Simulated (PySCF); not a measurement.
Ranking problems on computed properties.

Each SMILES stands for a single optimised conformer of the isolated species (atoms past krypton carry core potentials, spin–orbit coupling is left out). Electronic properties by PySCF.

Dipoles, sizes and rotational constants follow the conformer. The torsions of the flexible species, by atom-mapped SMILES:
- `[CH3:1][CH2:2][C:3]([CH3:4])([CH3:5])[N:6]1[SiH2:7][NH:8][SiH2:9]1`: C1–C2–C3–C4 -179°, C2–C3–N6–Si7 49°
- `[CH2:1]=[CH:2][CH2:3][CH2:4][O:5][GeH3:6]`: C1–C2–C3–C4 118°, C2–C3–C4–O5 176°, C3–C4–O5–Ge6 175°

The conformers of `FC(F)[C@@H]1C[C@@H]2C=C[C@H]1C2` aren't listed.

Question: Rank by HOMO–LUMO gap, lowest first (CAM-B3LYP/def2-SVPD at PBE0-D3(BJ)/def2-SVP geometries).
A. `CCC(C)(C)N1[SiH2]N[SiH2]1`
B. `C1CCC1`
C. `FC(F)[C@@H]1C[C@@H]2C=C[C@H]1C2`
D. `[CH3][SnH]([N]=C=O)[CH3]`

Answer: A (8.66 eV), C (9.56 eV), D (9.77 eV), B (11.61 eV).

Question: Rank by vertical ionisation energy, highest first (ΔSCF CAM-B3LYP/def2-SVPD at PBE0-D3(BJ)/def2-SVP geometries).
A. `CCC(C)(C)N1[SiH2]N[SiH2]1`
B. `FC(F)[C@@H]1C[C@@H]2C=C[C@H]1C2`
C. `[CH3][SnH]([N]=C=O)[CH3]`
D. `C1CCC1`

Answer: D (11.01 eV), C (9.98 eV), B (9.28 eV), A (8.43 eV).

By how much do the two ends of that ranking differ?

By 2.58 eV, between `C1CCC1` and `CCC(C)(C)N1[SiH2]N[SiH2]1`.

Question: Rank by lowest singlet excitation, highest first (TDDFT CAM-B3LYP/def2-SVPD at PBE0-D3(BJ)/def2-SVP geometries).
A. `CCC(C)(C)N1[SiH2]N[SiH2]1`
B. `C1CCC1`
C. `[CH3][SnH]([CH3])[N]=C=O`
D. `FC(F)[C@@H]1C[C@@H]2C=C[C@H]1C2`

Answer: B (8.48 eV), C (6.98 eV), D (6.56 eV), A (5.48 eV).

Question: Rank by HOMO energy, lowest first (CAM-B3LYP/def2-SVPD at PBE0-D3(BJ)/def2-SVP geometries).
A. `[CH3][SnH]([CH3])[N]=C=O`
B. `C1CCC1`
C. `FC(F)[C@@H]1C[C@@H]2C=C[C@H]1C2`
D. `CCC(C)(C)N1[SiH2]N[SiH2]1`

Answer: B (-10.06 eV), A (-9.19 eV), C (-8.57 eV), D (-8.04 eV).

Question: Rank by smallest rotational constant, highest first (PBE0-D3(BJ)/def2-SVP).
A. `[NH3]->[Cu][OH]`
B. `CCC(C)(C)N1[SiH2]N[SiH2]1`
C. `[C-]#[NH+]`
D. `[H][Sn]([CH3])([CH3])[N]=C=O`
E. `C=CCC[O][GeH3]`

Answer: C (45.201 GHz), A (4.023 GHz), D (0.953 GHz), B (0.809 GHz), E (0.631 GHz).

Give the two extremes of that set in cm⁻¹.

`C=CCC[O][GeH3]`: 0.0211 cm⁻¹; `[C-]#[NH+]`: 1.5078 cm⁻¹.

Question: Rank by lowest triplet excitation (Tamm–Dancoff), lowest first (TDA CAM-B3LYP/def2-SVPD at PBE0-D3(BJ)/def2-SVP geometries).
A. `[CH3][SnH]([CH3])[N]=C=O`
B. `FC(F)[C@@H]1C[C@@H]2C=C[C@H]1C2`
C. `C1CCC1`
D. `CCC(C)(C)N1[SiH2]N[SiH2]1`

Answer: B (4.05 eV), D (5.31 eV), A (6.51 eV), C (8.26 eV).

By how much do the two ends of that ranking differ?

By 4.21 eV, between `C1CCC1` and `FC(F)[C@@H]1C[C@@H]2C=C[C@H]1C2`.

Wall time of the runs: PBE0-D3(BJ)/def2-SVP geometry optimisation (5 runs, 3 to 25 atoms), 2.1 s to 4.5 min each; TDDFT CAM-B3LYP/def2-SVPD (4 runs, 12 to 25 atoms), 48 s to 9.8 min each. They ran on one thread of AMD EPYC 7R43 or Arm Neoverse V1 (where recorded). The times give a sense of scale, and aren't a controlled comparison. Some hosts were shared, so the times are rough.
